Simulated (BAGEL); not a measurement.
# C3H5P (SMILES [H]/P=C\C=C), step by step

Aim: a single-point energy (HF/cc-pVDZ), then a single-point energy (HF/aug-cc-pVDZ), then a single-point energy (HF/cc-pVTZ), then a single-point energy (HF/aug-cc-pVTZ) of C3H5P. 

The calculation is run with BAGEL 1.2.2.

### Step 1. The molecule

The species is C3H5P (9 atoms), meant as a singlet with charge 0. SMILES: `[H]/P=C\C=C`. The shape is that of a GFN2-xTB optimisation. This is one conformer, not always the lowest.

Bond lengths: C1–C2 1.334 Å, C2–C3 1.431 Å, C3–P4 1.685 Å, C1–H5 1.077 Å, C1–H6 1.076 Å, C2–H7 1.084 Å, C3–H8 1.083 Å, P4–H9 1.407 Å. Angles: C1–C2–C3 123.5°, C2–C3–P4 126.6°, C1–C2–H7 119.9°, C3–C2–H7 116.7°, C2–C1–H5 121.4°, C2–C1–H6 122.0°, C2–C3–H8 116.3°, P4–C3–H8 117.1°, C3–P4–H9 96.8°, H5–C1–H6 116.6°.

### Step 2. The energy at HF/cc-pVDZ (density fitting with tzvpp-jkfit, property dipole) (run 1)

File hf.json:

```json
{ "bagel" : [

{
  "title" : "molecule",
  "basis" : "cc-pvdz.json",
  "df_basis" : "tzvpp-jkfit",
  "angstrom" : true,
  "geometry" : [
    { "atom" : "C", "xyz" : [       1.427490,       0.616370,      -0.184380 ] },
    { "atom" : "C", "xyz" : [       0.122450,       0.418540,       0.010650 ] },
    { "atom" : "C", "xyz" : [      -0.487470,      -0.875780,       0.014830 ] },
    { "atom" : "P", "xyz" : [      -2.120230,      -1.215990,       0.251690 ] },
    { "atom" : "H", "xyz" : [       2.101270,      -0.207390,      -0.352930 ] },
    { "atom" : "H", "xyz" : [       1.860800,       1.601390,      -0.182770 ] },
    { "atom" : "H", "xyz" : [      -0.532870,       1.265360,       0.177380 ] },
    { "atom" : "H", "xyz" : [       0.173790,      -1.718010,      -0.150560 ] },
    { "atom" : "H", "xyz" : [      -2.545230,       0.115520,       0.416090 ] }
  ]
},

{
  "title" : "hf",
  "charge" : 0,
  "multipole" : 2
},

{
  "title" : "print",
  "file" : "orbitals.molden",
  "orbitals" : true
}

]}
```

The basis set cc-pVDZ is read from a file made from the Basis Set Exchange's data (not shown).

Run with:

```
$ BAGEL_NUM_THREADS=1 BAGEL hf.json > hf.out
```

What it wrote:

```text
* using 1 threads per process

  ===============================================================
  ===============================================================

  *** Geometry ***

  { "atom" : "C", "xyz" : [      2.697565,      1.164770,     -0.348428 ] },
  { "atom" : "C", "xyz" : [      0.231397,      0.790926,      0.020126 ] },
  { "atom" : "C", "xyz" : [     -0.921185,     -1.654984,      0.028025 ] },
  { "atom" : "P", "xyz" : [     -4.006654,     -2.297888,      0.475625 ] },
  { "atom" : "H", "xyz" : [      3.970825,     -0.391910,     -0.666941 ] },
  { "atom" : "H", "xyz" : [      3.516402,      3.026189,     -0.345385 ] },
  { "atom" : "H", "xyz" : [     -1.006978,      2.391184,      0.335200 ] },
  { "atom" : "H", "xyz" : [      0.328416,     -3.246568,     -0.284517 ] },
  { "atom" : "H", "xyz" : [     -4.809788,      0.218301,      0.786296 ] },

  Number of auxiliary basis functions:      443

  Since a DF basis is specified, we compute 2- and 3-index integrals:
    o Being stored without compression. Storage requirement is 0.026 GB

  Number of basis functions:       85
  Number of electrons      :       38

    * METHOD: MOLECULE                             0.17

  *** RHF ***

  === Nuclear Repulsion ===
   135.4235942973

      * DIIS with orbital gradients will be used.

  === RHF iteration (cc-pvdz.json) ===
      0       -457.01338227          0.01672975           0.04
      1       -457.13791230          0.01082498           0.04
      2       -457.20081754          0.00205182           0.04
      3       -457.20439521          0.00067606           0.04
      4       -457.20471681          0.00023641           0.04
      5       -457.20479924          0.00009000           0.04
      6       -457.20481363          0.00003997           0.04
      7       -457.20481622          0.00001444           0.04
      8       -457.20481655          0.00000769           0.04
      9       -457.20481664          0.00000155           0.04
     10       -457.20481664          0.00000068           0.04
     11       -457.20481664          0.00000025           0.04
     12       -457.20481664          0.00000007           0.04
     13       -457.20481664          0.00000003           0.04
     14       -457.20481664          0.00000001           0.04
     15       -457.20481664          0.00000001           0.04
    * SCF iteration converged.

    * Permanent dipole moment:
           (   -0.536499,    -0.398827,     0.056988) a.u.

    * Permanent second moment (around the center of charge):
          Qxx   -22.947037
          Qxy    -1.507026
          Qyy   -23.809432
          Qxz    -0.639399
          Qyz     0.417170
          Qzz   -26.118392

    * METHOD: HF                                   0.79

    * METHOD: PRINT                                0.01

  ===============================================================
```

Run time: 1.1 s. Hardware: 1 thread of Arm Neoverse V2, shared host; peak memory 0.11 GiB.

### Step 3. A single-point energy at HF/aug-cc-pVDZ (density fitting with tzvpp-jkfit, property dipole) (run 2)

File calc.json:

```json
{ "bagel" : [

{
  "title" : "molecule",
  "basis" : "aug-cc-pvdz.json",
  "df_basis" : "tzvpp-jkfit",
  "angstrom" : true,
  "geometry" : [
    { "atom" : "C", "xyz" : [       1.427490,       0.616370,      -0.184380 ] },
    { "atom" : "C", "xyz" : [       0.122450,       0.418540,       0.010650 ] },
    { "atom" : "C", "xyz" : [      -0.487470,      -0.875780,       0.014830 ] },
    { "atom" : "P", "xyz" : [      -2.120230,      -1.215990,       0.251690 ] },
    { "atom" : "H", "xyz" : [       2.101270,      -0.207390,      -0.352930 ] },
    { "atom" : "H", "xyz" : [       1.860800,       1.601390,      -0.182770 ] },
    { "atom" : "H", "xyz" : [      -0.532870,       1.265360,       0.177380 ] },
    { "atom" : "H", "xyz" : [       0.173790,      -1.718010,      -0.150560 ] },
    { "atom" : "H", "xyz" : [      -2.545230,       0.115520,       0.416090 ] }
  ]
},

{
  "title" : "hf",
  "multipole" : 2
},

{
  "title" : "print",
  "file" : "orbitals.molden",
  "orbitals" : true
}

]}
```

The basis set aug-cc-pVDZ is read from a file made from the Basis Set Exchange's data (not shown).

Run with:

```
$ BAGEL_NUM_THREADS=1 BAGEL calc.json > calc.out
```

What it wrote:

```text
* using 1 threads per process

  ===============================================================
  ===============================================================

  *** Geometry ***

  { "atom" : "C", "xyz" : [      2.697565,      1.164770,     -0.348428 ] },
  { "atom" : "C", "xyz" : [      0.231397,      0.790926,      0.020126 ] },
  { "atom" : "C", "xyz" : [     -0.921185,     -1.654984,      0.028025 ] },
  { "atom" : "P", "xyz" : [     -4.006654,     -2.297888,      0.475625 ] },
  { "atom" : "H", "xyz" : [      3.970825,     -0.391910,     -0.666941 ] },
  { "atom" : "H", "xyz" : [      3.516402,      3.026189,     -0.345385 ] },
  { "atom" : "H", "xyz" : [     -1.006978,      2.391184,      0.335200 ] },
  { "atom" : "H", "xyz" : [      0.328416,     -3.246568,     -0.284517 ] },
  { "atom" : "H", "xyz" : [     -4.809788,      0.218301,      0.786296 ] },

  Number of auxiliary basis functions:      443

  Since a DF basis is specified, we compute 2- and 3-index integrals:
    o Being stored without compression. Storage requirement is 0.070 GB

  Number of basis functions:      141
  Number of electrons      :       38

    * METHOD: MOLECULE                             0.24

  *** RHF ***

  === Nuclear Repulsion ===
   135.4235942973

      * DIIS with orbital gradients will be used.

  === RHF iteration (aug-cc-pvdz.json) ===
      0       -456.80546435          0.02093673           0.08
      1       -456.98263324          0.01836109           0.08
      2       -457.20437716          0.00222386           0.08
      3       -457.21088790          0.00060666           0.08
      4       -457.21133257          0.00031485           0.08
      5       -457.21145741          0.00009763           0.08
      6       -457.21148011          0.00004295           0.08
      7       -457.21148425          0.00001840           0.08
      8       -457.21148509          0.00001019           0.08
      9       -457.21148529          0.00000305           0.08
     10       -457.21148530          0.00000153           0.08
     11       -457.21148531          0.00000064           0.08
     12       -457.21148531          0.00000018           0.08
     13       -457.21148531          0.00000009           0.08
     14       -457.21148531          0.00000004           0.08
     15       -457.21148531          0.00000002           0.08
     16       -457.21148531          0.00000001           0.08
    * SCF iteration converged.

    * Permanent dipole moment:
           (   -0.548132,    -0.416637,     0.057571) a.u.

    * Permanent second moment (around the center of charge):
          Qxx   -23.105179
          Qxy    -1.618241
          Qyy   -24.054364
          Qxz    -0.738337
          Qyz     0.469587
          Qzz   -26.822681

    * METHOD: HF                                   1.60

    * METHOD: PRINT                                0.03

  ===============================================================
```

Wall time 2 s (1 thread of Arm Neoverse V2, shared host); peak memory 0.18 GiB.

### Step 4. The energy at HF/cc-pVTZ (density fitting with tzvpp-jkfit, property dipole) (run 3)

File input.json:

```json
{ "bagel" : [

{
  "title" : "molecule",
  "basis" : "cc-pvtz.json",
  "df_basis" : "tzvpp-jkfit",
  "angstrom" : true,
  "geometry" : [
    { "atom" : "C", "xyz" : [    1.427490,    0.616370,   -0.184380 ] },
    { "atom" : "C", "xyz" : [    0.122450,    0.418540,    0.010650 ] },
    { "atom" : "C", "xyz" : [   -0.487470,   -0.875780,    0.014830 ] },
    { "atom" : "P", "xyz" : [   -2.120230,   -1.215990,    0.251690 ] },
    { "atom" : "H", "xyz" : [    2.101270,   -0.207390,   -0.352930 ] },
    { "atom" : "H", "xyz" : [    1.860800,    1.601390,   -0.182770 ] },
    { "atom" : "H", "xyz" : [   -0.532870,    1.265360,    0.177380 ] },
    { "atom" : "H", "xyz" : [    0.173790,   -1.718010,   -0.150560 ] },
    { "atom" : "H", "xyz" : [   -2.545230,    0.115520,    0.416090 ] }
  ]
},
{
  "title" : "hf",
  "multipole" : 2
},
{
  "title" : "print",
  "file" : "orbitals.molden",
  "orbitals" : true
}

]}
```

The basis set cc-pVTZ is read from a file made from the Basis Set Exchange's data (not shown).

Run with:

```
$ BAGEL_NUM_THREADS=1 BAGEL input.json > input.out
```

What it wrote:

```text
* using 1 threads per process

  ===============================================================
  ===============================================================

  *** Geometry ***

  { "atom" : "C", "xyz" : [      2.697565,      1.164770,     -0.348428 ] },
  { "atom" : "C", "xyz" : [      0.231397,      0.790926,      0.020126 ] },
  { "atom" : "C", "xyz" : [     -0.921185,     -1.654984,      0.028025 ] },
  { "atom" : "P", "xyz" : [     -4.006654,     -2.297888,      0.475625 ] },
  { "atom" : "H", "xyz" : [      3.970825,     -0.391910,     -0.666941 ] },
  { "atom" : "H", "xyz" : [      3.516402,      3.026189,     -0.345385 ] },
  { "atom" : "H", "xyz" : [     -1.006978,      2.391184,      0.335200 ] },
  { "atom" : "H", "xyz" : [      0.328416,     -3.246568,     -0.284517 ] },
  { "atom" : "H", "xyz" : [     -4.809788,      0.218301,      0.786296 ] },

  Number of auxiliary basis functions:      443

  Since a DF basis is specified, we compute 2- and 3-index integrals:
    o Being stored without compression. Storage requirement is 0.133 GB

  Number of basis functions:      194
  Number of electrons      :       38

    * METHOD: MOLECULE                             0.35

  *** RHF ***

  === Nuclear Repulsion ===
   135.4235942973

      * DIIS with orbital gradients will be used.

  === RHF iteration (cc-pvtz.json) ===
      0       -457.09289676          0.01168421           0.13
      1       -457.21071292          0.00626933           0.13
      2       -457.24792351          0.00170526           0.13
      3       -457.25162073          0.00047808           0.13
      4       -457.25189773          0.00015314           0.13
      5       -457.25194154          0.00006129           0.13
      6       -457.25195295          0.00003254           0.13
      7       -457.25195619          0.00000986           0.13
      8       -457.25195657          0.00000357           0.13
      9       -457.25195661          0.00000153           0.13
     10       -457.25195661          0.00000039           0.13
     11       -457.25195661          0.00000023           0.13
     12       -457.25195661          0.00000005           0.13
     13       -457.25195661          0.00000002           0.13
     14       -457.25195661          0.00000001           0.13
     15       -457.25195661          0.00000000           0.13
    * SCF iteration converged.

    * Permanent dipole moment:
           (   -0.522694,    -0.389957,     0.055417) a.u.

    * Permanent second moment (around the center of charge):
          Qxx   -22.948889
          Qxy    -1.534732
          Qyy   -23.841883
          Qxz    -0.685759
          Qyz     0.439305
          Qzz   -26.387019

    * METHOD: HF                                   2.38

    * METHOD: PRINT                                0.06

  ===============================================================
```

Run time: 3 s. Hardware: 1 thread of Arm Neoverse V2, shared host; peak memory 0.26 GiB.

### Step 5. A single-point energy at HF/aug-cc-pVTZ (density fitting with tzvpp-jkfit, property dipole) (run 4)

File input.json:

```json
{ "bagel": [

{
  "title": "molecule",
  "basis": "aug-cc-pvtz.json",
  "df_basis": "tzvpp-jkfit",
  "angstrom": true,
  "geometry": [
    { "atom": "C", "xyz": [       1.427490,       0.616370,      -0.184380 ] },
    { "atom": "C", "xyz": [       0.122450,       0.418540,       0.010650 ] },
    { "atom": "C", "xyz": [      -0.487470,      -0.875780,       0.014830 ] },
    { "atom": "P", "xyz": [      -2.120230,      -1.215990,       0.251690 ] },
    { "atom": "H", "xyz": [       2.101270,      -0.207390,      -0.352930 ] },
    { "atom": "H", "xyz": [       1.860800,       1.601390,      -0.182770 ] },
    { "atom": "H", "xyz": [      -0.532870,       1.265360,       0.177380 ] },
    { "atom": "H", "xyz": [       0.173790,      -1.718010,      -0.150560 ] },
    { "atom": "H", "xyz": [      -2.545230,       0.115520,       0.416090 ] }
  ]
},

{
  "title": "hf",
  "multipole": 2
},

{
  "title": "print",
  "file": "orbitals.molden",
  "orbitals": true
}

]}
```

The basis set aug-cc-pVTZ is read from a file made from the Basis Set Exchange's data (not shown).

Run with:

```
$ BAGEL_NUM_THREADS=1 BAGEL input.json > input.out
```

What it wrote:

```text
* using 1 threads per process

  ===============================================================
  ===============================================================

  *** Geometry ***

  { "atom" : "C", "xyz" : [      2.697565,      1.164770,     -0.348428 ] },
  { "atom" : "C", "xyz" : [      0.231397,      0.790926,      0.020126 ] },
  { "atom" : "C", "xyz" : [     -0.921185,     -1.654984,      0.028025 ] },
  { "atom" : "P", "xyz" : [     -4.006654,     -2.297888,      0.475625 ] },
  { "atom" : "H", "xyz" : [      3.970825,     -0.391910,     -0.666941 ] },
  { "atom" : "H", "xyz" : [      3.516402,      3.026189,     -0.345385 ] },
  { "atom" : "H", "xyz" : [     -1.006978,      2.391184,      0.335200 ] },
  { "atom" : "H", "xyz" : [      0.328416,     -3.246568,     -0.284517 ] },
  { "atom" : "H", "xyz" : [     -4.809788,      0.218301,      0.786296 ] },

  Number of auxiliary basis functions:      443

  Since a DF basis is specified, we compute 2- and 3-index integrals:
    o Being stored without compression. Storage requirement is 0.325 GB

  Number of basis functions:      303
  Number of electrons      :       38

    * METHOD: MOLECULE                             0.64

  *** RHF ***

  === Nuclear Repulsion ===
   135.4235942973

      * DIIS with orbital gradients will be used.

  === RHF iteration (aug-cc-pvtz.json) ===
      0       -456.62331238          0.02088818           0.24
      1       -456.83449908          0.01907568           0.27
      2       -457.24183593          0.00216464           0.27
      3       -457.25229563          0.00066466           0.27
      4       -457.25342215          0.00025876           0.27
      5       -457.25359837          0.00009804           0.27
      6       -457.25361961          0.00004790           0.27
      7       -457.25362595          0.00001552           0.27
      8       -457.25362706          0.00000733           0.28
      9       -457.25362731          0.00000320           0.30
     10       -457.25362736          0.00000085           0.32
     11       -457.25362736          0.00000045           0.27
     12       -457.25362736          0.00000013           0.27
     13       -457.25362736          0.00000005           0.27
     14       -457.25362736          0.00000003           0.27
     15       -457.25362736          0.00000001           0.27
    * SCF iteration converged.

    * Permanent dipole moment:
           (   -0.524258,    -0.399232,     0.055011) a.u.

    * Permanent second moment (around the center of charge):
          Qxx   -22.996629
          Qxy    -1.565860
          Qyy   -24.012068
          Qxz    -0.729156
          Qyz     0.453993
          Qzz   -26.683309

    * METHOD: HF                                   4.93

    * METHOD: PRINT                                0.14

  ===============================================================
```

Run time: 6 s. Hardware: 1 thread of Arm Neoverse V2, shared host; peak memory 0.5 GiB.

### Step 6. Overview of the runs

```csv
run,level,energy (Eh),dipole moment (D),HOMO energy (eV),LUMO energy (eV),wall time
1,"HF/cc-pVDZ (density fitting with tzvpp-jkfit, property dipole)",-457.204817,1.71,-8.45,1.47,1.1 s
2,"HF/aug-cc-pVDZ (density fitting with tzvpp-jkfit, property dipole)",-457.211485,1.76,-8.55,0.94,2 s
3,"HF/cc-pVTZ (density fitting with tzvpp-jkfit, property dipole)",-457.251957,1.66,-8.51,1.29,3 s
4,"HF/aug-cc-pVTZ (density fitting with tzvpp-jkfit, property dipole)",-457.253627,1.68,-8.55,0.79,6 s
```

Convergence of the total energy of singlet C3H5P with the basis set, against the last point:

```
  basis set  from the last (mEh)  wall time
    cc-pVDZ              +48.811      1.1 s
aug-cc-pVDZ              +42.142        2 s
    cc-pVTZ               +1.671        3 s
aug-cc-pVTZ               +0.000        6 s
```

Convergence of the dipole moment of singlet C3H5P with the basis set, against the last point:

```
  basis set  from the last (D)  wall time
    cc-pVDZ            +0.0246      1.1 s
aug-cc-pVDZ            +0.0754        2 s
    cc-pVTZ            -0.0172        3 s
aug-cc-pVTZ            +0.0000        6 s
```

### Step 7. Summary of results

| quantity | value |
| --- | --- |
| run 4, HF/aug-cc-pVTZ: total energy | -457.25363 Eh |
| run 4, HF/aug-cc-pVTZ: dipole moment | 1.68 D |
| run 4, HF/aug-cc-pVTZ: HOMO energy | -8.55 eV |
| run 4, HF/aug-cc-pVTZ: LUMO energy | 0.79 eV |
| run 4, HF/aug-cc-pVTZ: HOMO–LUMO gap | 9.34 eV |

In words: For the total energy of singlet C3H5P to stay within 10 mEh of the last point, cc-pVTZ is the first point of the series from which all later ones do (3 s against 6 s). For the total energy of singlet C3H5P to stay within 2 mEh of the last point, cc-pVTZ is the first point of the series from which all later ones do (3 s against 6 s). For the dipole moment of singlet C3H5P to stay within 0.05 D of the last point, cc-pVTZ is the first point of the series from which all later ones do (3 s against 6 s). The dipole moment (its size) runs from 1.66 D (HF/cc-pVTZ) to 1.76 D (HF/aug-cc-pVDZ). The HOMO–LUMO gap runs from 9.34 eV (HF/aug-cc-pVTZ) to 9.92 eV (HF/cc-pVDZ). All runs together took 12 s, the longest 6 s.
